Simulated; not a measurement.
Born–Oppenheimer molecular dynamics of FH₃OSi (6 atoms, charge 0, multiplicity 1). It starts at the highest image of a converged band. Of that band: The profile has 2 maxima (images 1, 6) with wells between them (image 3): this band takes more than one step, which may be the mechanism or a detour left from its start path. Neighbouring images differ by up to 1.7 eV, so the band resolves the path poorly. A vibrational analysis at the climbing image gives one clearly imaginary mode, 1206i cm⁻¹: a first-order saddle point.

Method: RKS B3LYP-D4/def2-SVP.

```yaml
ensemble: NVE (velocity Verlet)
time_step: 0.5 fs
steps_asked: 200
starting_velocities_drawn_for: 100 K
seed: 3973
```

First frame:

```xyz
6
Properties=species:S:1:pos:R:3
Si 0.189 -0.068 -0.333
F 1.083 0.078 1.447
H 1.655 0.051 0.419
H -0.882 0.984 -0.144
O -0.613 -1.522 -0.324
H -1.537 -1.539 -0.044
```

(1) What does the run give?

(2) What happens to the structure?

(3) How do temperature and energy run in time?

Results:

(1) All steps were run.

```yaml
steps_done: 200
time_covered: 100 fs
mean_temperature_over_the_second_half: 3439 K
spread_of_the_potential_energy_over_the_second_half: 82.7 meV per atom
mean_potential_energy_of_the_second_half_above_the_start: -288.0 meV per atom
```

The conserved energy stayed within 1.2 meV per atom of its start (net change -0.85 meV per atom), so the integration is sound. The kinetic energy rose, since the run started high on the potential surface and went downhill. A run of 0.1 ps of so small a system gives no equilibrium averages. The orbitals stay closed-shell, which can raise the energy where a bond breaks towards radicals; this wasn't checked here.

(2) Between its relaxed ends the band would form F2–H3 and break Si1–F2, Si1–H3. These pairs go: F2–H3 1.18 → 2.78 Å, Si1–F2 2.00 → 1.77 Å, Si1–H3 1.65 → 1.50 Å. In the last frame they stand as before the step (other bonds may differ from the relaxed reactants and products). These pairs come and go: their bonding changes 6 times, last at 65 of 100 fs, so the outcome isn't settled. It ends as one piece, FH3OSi. Pairs count as bonded within 1.25 times the sum of covalent radii (0.12 Å more for H–H). This is one draw of velocities; another would differ in detail.

(3) 
```tsv
time (fs)	T (K)	potential energy less start (eV)	conserved less start (meV/atom)
0	100	0.000	0.00
5	45	0.029	0.04
10	188	-0.045	0.05
15	1323	-0.631	0.21
20	4767	-2.416	-0.47
25	4935	-2.502	-0.30
30	2991	-1.496	-0.15
35	1891	-0.929	-0.41
40	4243	-2.148	-1.01
45	3464	-1.740	-0.09
50	4033	-2.034	-0.10
55	3363	-1.685	0.34
60	2996	-1.498	-0.17
65	2903	-1.449	0.00
70	3553	-1.788	-0.53
75	2834	-1.414	-0.08
80	4892	-2.480	-0.29
85	4642	-2.351	-0.52
90	2401	-1.191	-0.19
95	2018	-0.991	0.13
100	4689	-2.378	-0.85
```

The run took 120 s on 1 thread of AMD EPYC 9R45 96-Core Processor (Zen 5), on a shared host, peak memory 0.13 GiB.
